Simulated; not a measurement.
# AlFH5N: two geometries relaxed, part 2 of 2

Aim: relax the geometries before and after the reaction (ligand exchange), and see whether they are two minima and how far apart in energy. Meant to form: Al1–F7, H8–N2; to break: Al1–N2, H8–F7. The start is a guess near the saddle point, from which both ends are pulled out.

RKS PBE0-D4/def2-SVP. Earlier steps stand in the parts before.

## 4. A restrained relaxation towards end B

Springs on the bonds that form and break draw the guess towards this end; the thresholds are loose.

input.yaml reads:

```yaml
crystal:
  periodic: [false, false, false]
  atoms:
    - { symbol: Al, position_ang: [0.0, 0.0, 0.0] }
    - { symbol: "N", position_ang: [0.0, 0.0, 2.27] }
    - { symbol: H, position_ang: [-0.877, -0.2713, 2.8] }
    - { symbol: H, position_ang: [0.877, 0.2713, 2.8] }
    - { symbol: H, position_ang: [1.351, 0.0, -0.78] }
    - { symbol: H, position_ang: [-1.351, 0.0, -0.78] }
    - { symbol: F, position_ang: [-0.2489, 1.872, 0.6275] }
    - { symbol: H, position_ang: [-0.1681, 1.2645, 1.7547] }
basis:
  gaussian: { orbitals: def2-SVP }
hamiltonian:
  xc: pbe0
  dispersion: d4
relax:
  f_tol: 0.15
  max_steps: 25
  restrain:
    - { distance: [0, 6], at: 1.69, k: 30.0 }
    - { distance: [7, 1], at: 1.06, k: 30.0 }
    - { distance: [0, 1], at: 3.12, k: 30.0 }
    - { distance: [7, 6], at: 2.12, k: 30.0 }
```

Run with:

```console
dft run input.yaml --threads 1 --pin off --max-ram 2048MiB --backend cpu --events-out ev --progress --plain --runs-dir out
```

What it wrote:

```text
Warning: RAYON_NUM_THREADS=1 ignored (pool sized by the plan → 1); use --threads N
The last accepted step is kept in <dir> (removed where the run ends without a failure and the disk answers)
Engine: dft, aarch64-unknown-linux-gnu
Functional definition: PBE0
  parameter a = 0.25
  parameter kappa = 0.804
  parameter beta = 0.06672455060314922
  exchange = (1 - a)*pbe_x(kappa = kappa, mu = beta*pi^2/3) + a*exact_x
  correlation = pbe_c(beta = beta)
746 factors; integrals over basis functions are off by at most 3.6e-4 eV
mean field evaluation 1: about -10867.9475 eV, gradient 4.9e1 eV
mean field evaluation 2: about -10861.8554 eV, gradient 7.1e1 eV
mean field evaluation 4: about -10872.6504 eV, gradient 4.5e0 eV
mean field evaluation 8: about -10872.6927 eV, gradient 5.2e-2 eV
mean field -10872.69267015 eV, -399.5640858522 hartree, gradient 4.5e-5 eV, S^2 0.000000; 0 other end points of the search recorded, 0 dependent functions left out
the calculation of the forces begins
reference -10872.69269919 eV, -399.5640869193 hartree; 17, 17 occupied and 54, 54 virtual orbitals, 746 factors
relax step   1: F+E_penalty+E_count = -10872.77356681 eV  Δ(F+E_penalty+E_count) = +0.000e0 eV  max|allowed force component| = 2.834e0 eV/Å  E_restraint = 24.19096553 eV  max|allowed force component, restraints' pulls added| = 2.570e1 eV/Å  Δτ_max = 0.0000 Å  (23 SCF iters, accepted)
  distance Al 0 - F 6 = 1.9900 Å
  distance H 7 - N 1 = 1.3758 Å
  distance Al 0 - N 1 = 2.2700 Å
  distance H 7 - F 6 = 1.2830 Å
these checks for a lower state are left out or cut short: starts, cluster_reference, orbital_swaps, neighbouring_geometries, increment
746 factors; integrals over basis functions are off by at most 4.7e-4 eV
mean field evaluation 16: about -10872.1822 eV, gradient 1.4e1 eV
mean field -10872.98157201 eV, -399.5747027996 hartree, gradient 1.0e-5 eV, S^2 0.000000; 0 other end points of the search recorded, 0 dependent functions left out
the calculation of the forces begins
reference -10872.98160132 eV, -399.5747038768 hartree; 17, 17 occupied and 54, 54 virtual orbitals, 746 factors
relax step   2: F+E_penalty+E_count = -10873.06060501 eV  Δ(F+E_penalty+E_count) = -2.870e-1 eV  max|allowed force component| = 4.668e0 eV/Å  E_restraint = 9.77239519 eV  max|allowed force component, restraints' pulls added| = 1.746e1 eV/Å  Δτ_max = 0.1941 Å  (31 SCF iters, accepted)
  distance Al 0 - F 6 = 1.8894 Å
  distance H 7 - N 1 = 1.2021 Å
  distance Al 0 - N 1 = 2.5677 Å
  distance H 7 - F 6 = 1.5848 Å
these checks for a lower state are left out or cut short: starts, cluster_reference, orbital_swaps, neighbouring_geometries, increment
746 factors; integrals over basis functions are off by at most 6.6e-4 eV
mean field -10873.45387168 eV, -399.5920594924 hartree, gradient 1.8e-5 eV, S^2 0.000000; 0 other end points of the search recorded, 0 dependent functions left out
the calculation of the forces begins
reference -10873.45390112 eV, -399.5920605745 hartree; 17, 17 occupied and 54, 54 virtual orbitals, 746 factors
relax step   3: F+E_penalty+E_count = -10873.53140417 eV  Δ(F+E_penalty+E_count) = -4.708e-1 eV  max|allowed force component| = 3.702e0 eV/Å  E_restraint = 2.23813875 eV  max|allowed force component, restraints' pulls added| = 6.815e0 eV/Å  Δτ_max = 0.1948 Å  (26 SCF iters, accepted)
  distance Al 0 - F 6 = 1.7675 Å
  distance H 7 - N 1 = 1.0345 Å
  distance Al 0 - N 1 = 2.8029 Å
  distance H 7 - F 6 = 1.9151 Å
these checks for a lower state are left out or cut short: starts, cluster_reference, orbital_swaps, neighbouring_geometries, increment
746 factors; integrals over basis functions are off by at most 6.9e-4 eV
mean field evaluation 32: about -10873.6709 eV, gradient 1.4e-1 eV
mean field -10873.68259358 eV, -399.6004648673 hartree, gradient 7.5e-6 eV, S^2 0.000000; 0 other end points of the search recorded, 0 dependent functions left out
the calculation of the forces begins
reference -10873.68262377 eV, -399.6004659767 hartree; 17, 17 occupied and 54, 54 virtual orbitals, 746 factors
relax step   4: F+E_penalty+E_count = -10873.75767706 eV  Δ(F+E_penalty+E_count) = -2.263e-1 eV  max|allowed force component| = 2.750e0 eV/Å  E_restraint = 0.15630578 eV  max|allowed force component, restraints' pulls added| = 1.853e0 eV/Å  Δτ_max = 0.1947 Å  (26 SCF iters, accepted)
  distance Al 0 - F 6 = 1.6865 Å
  distance H 7 - N 1 = 1.0297 Å
  distance Al 0 - N 1 = 3.0251 Å
  distance H 7 - F 6 = 2.0982 Å
these checks for a lower state are left out or cut short: starts, cluster_reference, orbital_swaps, neighbouring_geometries, increment
746 factors; integrals over basis functions are off by at most 6.9e-4 eV
mean field -10873.86018517 eV, -399.6069912380 hartree, gradient 4.3e-6 eV, S^2 0.000000; 0 other end points of the search recorded, 0 dependent functions left out
the calculation of the forces begins
reference -10873.86021571 eV, -399.6069923601 hartree; 17, 17 occupied and 54, 54 virtual orbitals, 746 factors
relax step   5: F+E_penalty+E_count = -10873.93462834 eV  Δ(F+E_penalty+E_count) = -1.770e-1 eV  max|allowed force component| = 2.463e0 eV/Å  E_restraint = 0.06848338 eV  max|allowed force component, restraints' pulls added| = 9.168e-1 eV/Å  Δτ_max = 0.1999 Å  (26 SCF iters, accepted)
  distance Al 0 - F 6 = 1.6913 Å
  distance H 7 - N 1 = 1.0353 Å
  distance Al 0 - N 1 = 3.0572 Å
  distance H 7 - F 6 = 2.1170 Å
these checks for a lower state are left out or cut short: starts, cluster_reference, orbital_swaps, neighbouring_geometries, increment
746 factors; integrals over basis functions are off by at most 7.6e-4 eV
mean field -10873.93632490 eV, -399.6097893213 hartree, gradient 7.4e-6 eV, S^2 0.000000; 0 other end points of the search recorded, 0 dependent functions left out
the calculation of the forces begins
reference -10873.93635613 eV, -399.6097904691 hartree; 17, 17 occupied and 54, 54 virtual orbitals, 746 factors
relax step   6: F+E_penalty+E_count = -10874.00951332 eV  Δ(F+E_penalty+E_count) = -7.488e-2 eV  max|allowed force component| = 1.292e0 eV/Å  E_restraint = 0.01724023 eV  max|allowed force component, restraints' pulls added| = 1.057e0 eV/Å  Δτ_max = 0.1912 Å  (26 SCF iters, accepted)
  distance Al 0 - F 6 = 1.6994 Å
  distance H 7 - N 1 = 1.0531 Å
  distance Al 0 - N 1 = 3.0994 Å
  distance H 7 - F 6 = 2.1443 Å
these checks for a lower state are left out or cut short: starts, cluster_reference, orbital_swaps, neighbouring_geometries, increment
746 factors; integrals over basis functions are off by at most 7.8e-4 eV
mean field -10874.02495510 eV, -399.6130464209 hartree, gradient 5.4e-6 eV, S^2 0.000000; 0 other end points of the search recorded, 0 dependent functions left out
the calculation of the forces begins
reference -10874.02498644 eV, -399.6130475729 hartree; 17, 17 occupied and 54, 54 virtual orbitals, 746 factors
relax step   7: F+E_penalty+E_count = -10874.09805065 eV  Δ(F+E_penalty+E_count) = -8.854e-2 eV  max|allowed force component| = 7.841e-1 eV/Å  E_restraint = 0.01586193 eV  max|allowed force component, restraints' pulls added| = 2.410e-1 eV/Å  Δτ_max = 0.2000 Å  (25 SCF iters, accepted)
  distance Al 0 - F 6 = 1.6895 Å
  distance H 7 - N 1 = 1.0407 Å
  distance Al 0 - N 1 = 3.0943 Å
  distance H 7 - F 6 = 2.1250 Å
these checks for a lower state are left out or cut short: starts, cluster_reference, orbital_swaps, neighbouring_geometries, increment
746 factors; integrals over basis functions are off by at most 7.9e-4 eV
mean field evaluation 64: about -10874.0340 eV, gradient 7.8e-6 eV
mean field -10874.03401314 eV, -399.6133792979 hartree, gradient 7.8e-6 eV, S^2 0.000000; 0 other end points of the search recorded, 0 dependent functions left out
the calculation of the forces begins
reference -10874.03404451 eV, -399.6133804508 hartree; 17, 17 occupied and 54, 54 virtual orbitals, 746 factors
relax step   8: F+E_penalty+E_count = -10874.10712161 eV  Δ(F+E_penalty+E_count) = -9.071e-3 eV  max|allowed force component| = 9.598e-1 eV/Å  E_restraint = 0.01597149 eV  max|allowed force component, restraints' pulls added| = 6.375e-2 eV/Å  Δτ_max = 0.0725 Å  (26 SCF iters, accepted)
  distance Al 0 - F 6 = 1.6890 Å
  distance H 7 - N 1 = 1.0384 Å
  distance Al 0 - N 1 = 3.0961 Å
  distance H 7 - F 6 = 2.1251 Å
746 factors; integrals over basis functions are off by at most 7.9e-4 eV
mean field -10874.03401314 eV, -399.6133792979 hartree, gradient 7.8e-6 eV, S^2 0.000000; 1 other end points of the search recorded, 0 dependent functions left out
the calculation of the forces begins
reference -10874.03404451 eV, -399.6133804508 hartree; 17, 17 occupied and 54, 54 virtual orbitals, 746 factors
Total energy: -10874.10715299 eV, -399.6160671377 hartree
Atom 0 at    -0.058600     0.418759    -0.553670 Å, force     0.040067    -0.019145     0.738966 eV/Å
Atom 1 at    -0.017536     0.107217     2.526400 Å, force    -0.120991     0.682865    -0.959813 eV/Å
Atom 2 at    -0.805099    -0.169238     3.106926 Å, force    -0.004985     0.012943     0.021067 eV/Å
Atom 3 at     0.824982     0.068185     3.094176 Å, force     0.009983    -0.011939     0.009984 eV/Å
Atom 4 at     1.401418    -0.032915    -0.955852 Å, force    -0.005855    -0.002475    -0.010458 eV/Å
Atom 5 at    -1.415595    -0.239814    -1.025688 Å, force     0.000369    -0.009582     0.014695 eV/Å
Atom 6 at    -0.187632     1.890476     0.264998 Å, force    -0.015382     0.016481    -0.179891 eV/Å
Atom 7 at    -0.158937     1.093829     2.234909 Å, force     0.096794    -0.669148     0.365450 eV/Å
Dipole moment:     0.000508    -0.115075     0.366354 e Å
```

Run time: 17 s. Hardware: 1 thread of Arm Neoverse V2, shared host; peak memory 0.14 GiB.

The steps of the relaxation:

```
step  energy from step 1 (eV)  largest force component (eV/Å)
   1                   0.0000                          2.8336
   2                  -0.2870                          4.6677
   3                  -0.7578                          3.7021
   4                  -0.9841                          2.7499
   5                  -1.1611                          2.4631
   6                  -1.2359                          1.2916
   7                  -1.3245                          0.7841
   8                  -1.3336                          0.9598
```

Step 1 is the start. Energies and forces in the table leave out the springs, which the log lists apart; the run stops on the force with the springs' pull added.

After: Bond lengths: N2–H3 1.017 Å, N2–H4 1.017 Å, Al1–H5 1.580 Å, Al1–H6 1.580 Å, Al1–F7 1.689 Å, N2–H8 1.038 Å. Angles: H3–N2–H4 108.2°, H3–N2–H8 108.2°, H4–N2–H8 107.8°, H5–Al1–H6 126.7°, H5–Al1–F7 116.3°, H6–Al1–F7 116.2°.

Pairs that crossed the distance rule for bonds on the way: came closer N2–H8; moved apart Al1–N2.

## 5. Relaxing end B

It starts where the restrained run ended.

input.yaml reads:

```yaml
crystal:
  periodic: [false, false, false]
  atoms:
    - { symbol: Al, position_ang: [-0.0586, 0.418759, -0.55367] }
    - { symbol: "N", position_ang: [-0.017536, 0.107217, 2.5264] }
    - { symbol: H, position_ang: [-0.805099, -0.169238, 3.106926] }
    - { symbol: H, position_ang: [0.824982, 0.068185, 3.094176] }
    - { symbol: H, position_ang: [1.401418, -0.032915, -0.955852] }
    - { symbol: H, position_ang: [-1.415595, -0.239814, -1.025688] }
    - { symbol: F, position_ang: [-0.187632, 1.890476, 0.264998] }
    - { symbol: H, position_ang: [-0.158937, 1.093829, 2.234909] }
basis:
  gaussian: { orbitals: def2-SVP }
hamiltonian:
  xc: pbe0
  dispersion: d4
relax:
  f_tol: 0.03
  max_steps: 50
```

Run with:

```console
dft run input.yaml --threads 1 --pin off --max-ram 2048MiB --backend cpu --events-out ev --progress --plain --runs-dir out
```

What it wrote, shortened:

```text
Warning: RAYON_NUM_THREADS=1 ignored (pool sized by the plan → 1); use --threads N
[...]
[... 1 set-up line as earlier in the session ...]
[...]
739 factors; integrals over basis functions are off by at most 5.1e-4 eV
[...]
mean field -10874.03401066 eV, -399.6133792069 hartree, gradient 2.8e-5 eV, S^2 0.000000; 0 other end points of the search recorded, 0 dependent functions left out
[...]
reference -10874.03404200 eV, -399.6133803586 hartree; 17, 17 occupied and 54, 54 virtual orbitals, 739 factors
relax step   1: F+E_penalty+E_count = -10874.10711915 eV  Δ(F+E_penalty+E_count) = +0.000e0 eV  max|allowed force component| = 9.598e-1 eV/Å  Δτ_max = 0.0000 Å  (23 SCF iters, accepted)
[...]
relax step   3: F+E_penalty+E_count = -10874.63470701 eV  Δ(F+E_penalty+E_count) = -3.127e-1 eV  max|allowed force component| = 1.134e0 eV/Å  Δτ_max = 0.1976 Å  (25 SCF iters, accepted)
[...]
reference -10875.05217256 eV, -399.6507959666 hartree; 17, 17 occupied and 54, 54 virtual orbitals, 739 factors
Total energy: -10875.13570155 eV, -399.6538656004 hartree
Atom 0 at    -0.051553     0.435611     0.015254 Å, force    -0.001309     0.012529     0.003146 eV/Å
Atom 1 at    -0.044182     0.245518     2.069926 Å, force     0.002632     0.007149    -0.022080 eV/Å
Atom 2 at    -0.806651    -0.318158     2.447521 Å, force     0.007223     0.017768     0.001524 eV/Å
Atom 3 at     0.834139    -0.108665     2.450268 Å, force    -0.008795     0.007252     0.006360 eV/Å
Atom 4 at     1.399915    -0.102806    -0.379518 Å, force    -0.000095     0.000298    -0.000309 eV/Å
Atom 5 at    -1.381891    -0.347501    -0.395939 Å, force    -0.000107    -0.000978     0.001992 eV/Å
Atom 6 at    -0.201172     2.124974     0.087676 Å, force     0.001090    -0.014407    -0.001248 eV/Å
Atom 7 at    -0.165603     1.207525     2.397011 Å, force    -0.000639    -0.029611     0.010614 eV/Å
Dipole moment:     0.026768    -0.354350     1.146677 e Å
```

Run time: 19 s. Hardware: 1 thread of Arm Neoverse V2, shared host; peak memory 0.14 GiB.

Relaxation path:

```
step  energy from step 1 (eV)  largest force component (eV/Å)
   1                   0.0000                          0.9598
   2                  -0.2149                          0.8049
   3                  -0.5276                          1.1344
   4                  -0.8452                          0.9415
   5                  -0.9605                          1.0610
   6                  -1.0161                          0.4651
   7                  -1.0212                          0.5017
   8                  -1.0282                          0.0731
   9                  -1.0286                          0.0296
```

Step 1 is the start.

After: Bond lengths: Al1–N2 2.063 Å, N2–H3 1.021 Å, N2–H4 1.021 Å, Al1–H5 1.598 Å, Al1–H6 1.598 Å, Al1–F7 1.698 Å, N2–H8 1.023 Å. Angles: Al1–N2–H3 114.6°, Al1–N2–H4 114.0°, Al1–N2–H8 103.4°, H3–N2–H4 108.3°, H3–N2–H8 108.2°, H4–N2–H8 108.0°, N2–Al1–H5 102.2°, N2–Al1–H6 102.4°, N2–Al1–F7 92.8°, H5–Al1–H6 121.9°, H5–Al1–F7 115.2°, H6–Al1–F7 115.2°.

Pairs that crossed the distance rule for bonds on the way: came closer Al1–N2.

## 6. Summary of results

What follows sums up all 2 parts.

| quantity | value |
| --- | --- |
| end A | 12 moves, 2.087 eV lower |
| end B | 8 moves, 1.029 eV lower |
| largest difference between the ends | 0.11 Å |
| end B relative to end A | -0.000 eV |

What this shows: Both starts fell into the same minimum (no atom differs by more than 0.11 Å), so from this start no second minimum was found and no band was run; another arrangement could still be one.
